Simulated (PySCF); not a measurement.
Isomers of C8H10O.

All values: CAM-B3LYP/def2-SVPD (PySCF) at PBE0-D3(BJ)/def2-SVP geometries, gas phase, one conformer each. Core orbitals are frozen in the response; Δα² is half the sum of the squared differences of the principal polarisabilities.

**Question.** Rank by dipole moment, lowest first.
A. `[CH3:1][CH2:2][O:3][c:4]1[cH:5][cH:6][cH:7][cH:8][cH:9]1` with C1–C2–O3–C4 180°, C2–O3–C4–C5 180°
B. `[CH:1]#[C:2][C@@H:3]([CH2:4][CH3:5])[C:6](=[O:7])[CH:8]=[CH2:9]` with C2–C3–C4–C5 -62°, C2–C3–C6–O7 -130°, C3–C6–C8–C9 177°
C. `[CH3:1][O:2][c:3]1[cH:4][cH:5][c:6]([CH3:7])[cH:8][cH:9]1` with C1–O2–C3–C4 180° (4-methylanisole)
D. `[CH3:1][c:2]1[cH:3][cH:4][c:5]([OH:6])[c:7]([CH3:8])[cH:9]1` with C4–C5–O6–H 0°
E. `[CH3:1][C:2](=[O:3])[C@@H:4]1[CH:5]=[CH:6][CH:7]=[C:8]1[CH3:9]` with C1–C2–C4–C5 33°

**Answer.** D (0.99 D), C (1.18 D), A (1.37 D), B (2.27 D), E (2.63 D).

**Question.** Rank by HOMO–LUMO gap, lowest first.
A. `[CH3:1][c:2]1[cH:3][cH:4][c:5]([OH:6])[c:7]([CH3:8])[cH:9]1` with C4–C5–O6–H 0°
B. `[CH3:1][CH2:2][O:3][c:4]1[cH:5][cH:6][cH:7][cH:8][cH:9]1` with C1–C2–O3–C4 180°, C2–O3–C4–C5 180°
C. `[CH3:1][C:2](=[O:3])[C@@H:4]1[CH:5]=[CH:6][CH:7]=[C:8]1[CH3:9]` with C1–C2–C4–C5 33°
D. `[CH3:1][C@@H:2]([OH:3])[c:4]1[cH:5][cH:6][cH:7][cH:8][cH:9]1` with C1–C2–O3–H 65°, C1–C2–C4–C5 34°
E. `[CH:1]#[C:2][C@@H:3]([CH2:4][CH3:5])[C:6](=[O:7])[CH:8]=[CH2:9]` with C2–C3–C4–C5 -62°, C2–C3–C6–O7 -130°, C3–C6–C8–C9 177°

**Answer.** C (7.81 eV), E (8.04 eV), A (8.24 eV), B (8.46 eV), D (9.00 eV).

**Question.** Rank by mean static polarisability, lowest first.
A. `[CH3:1][C:2](=[O:3])[C@@H:4]1[CH:5]=[CH:6][CH:7]=[C:8]1[CH3:9]` with C1–C2–C4–C5 33°
B. `[CH3:1][CH2:2][O:3][c:4]1[cH:5][cH:6][cH:7][cH:8][cH:9]1` with C1–C2–O3–C4 180°, C2–O3–C4–C5 180°
C. `[CH3:1][C@@H:2]([OH:3])[c:4]1[cH:5][cH:6][cH:7][cH:8][cH:9]1` with C1–C2–O3–H 65°, C1–C2–C4–C5 34°

**Answer.** A (13.85 Å³), C (14.31 Å³), B (14.66 Å³).

All values together:

| SMILES | μ (D) | HOMO (eV) | LUMO (eV) | α (Å³) | Δα (Å³) | ΔSCF removal energy (eV) |
| --- | --- | --- | --- | --- | --- | --- |
| CC(=O)[C@@H]1C=CC=C1C | 2.63 | -7.74 | 0.07 | 13.85 | 4.50 | 8.38 |
| Cc1ccc(O)c(C)c1 | 0.99 | -7.37 | 0.88 | 14.68 | 8.36 | 8.01 |
| COc1ccc(C)cc1 | 1.18 | -7.39 | 0.83 | 14.75 | 9.13 | – |
| C[C@@H](O)c1ccccc1 | 1.49 | -8.35 | 0.65 | 14.31 | 7.23 | 9.00 |
| CCc1cccc(O)c1 | 1.02 | -7.67 | 0.80 | 14.55 | 7.52 | 8.35 |
| C#C[C@@H](CC)C(=O)C=C | 2.27 | -8.76 | -0.72 | 14.40 | 5.74 | – |
| CCOc1ccccc1 | 1.37 | -7.61 | 0.85 | 14.66 | 8.56 | 8.26 |

Conformers: `[CH3:1][C:2](=[O:3])[C@@H:4]1[CH:5]=[CH:6][CH:7]=[C:8]1[CH3:9]` with C1–C2–C4–C5 33°; `[CH3:1][c:2]1[cH:3][cH:4][c:5]([OH:6])[c:7]([CH3:8])[cH:9]1` with C4–C5–O6–H 0°; `[CH3:1][O:2][c:3]1[cH:4][cH:5][c:6]([CH3:7])[cH:8][cH:9]1` with C1–O2–C3–C4 180°; `[CH3:1][C@@H:2]([OH:3])[c:4]1[cH:5][cH:6][cH:7][cH:8][cH:9]1` with C1–C2–O3–H 65°, C1–C2–C4–C5 34°; `[CH3:1][CH2:2][c:3]1[cH:4][cH:5][cH:6][c:7]([OH:8])[cH:9]1` with C1–C2–C3–C4 -87°, C6–C7–O8–H 0°; `[CH:1]#[C:2][C@@H:3]([CH2:4][CH3:5])[C:6](=[O:7])[CH:8]=[CH2:9]` with C2–C3–C4–C5 -62°, C2–C3–C6–O7 -130°, C3–C6–C8–C9 177°; `[CH3:1][CH2:2][O:3][c:4]1[cH:5][cH:6][cH:7][cH:8][cH:9]1` with C1–C2–O3–C4 180°, C2–O3–C4–C5 180°.

A dash marks a removal energy that wasn't run or isn't settled.

**Question.** By how much does the ΔSCF value exceed −ε(HOMO) over the species that have both?

**Answer.** By 0.64 to 0.68 eV, 0.65 eV on average, over 5 species.

Time and hardware: 7 timed runs behind this (TDDFT CAM-B3LYP/def2-SVPD; inputs of 19 atoms) took 67 s to 7.4 min of wall time each (median 4.2 min), on one thread of AMD EPYC 7B13 (where recorded). Some hosts were shared with other jobs, which can slow a run.
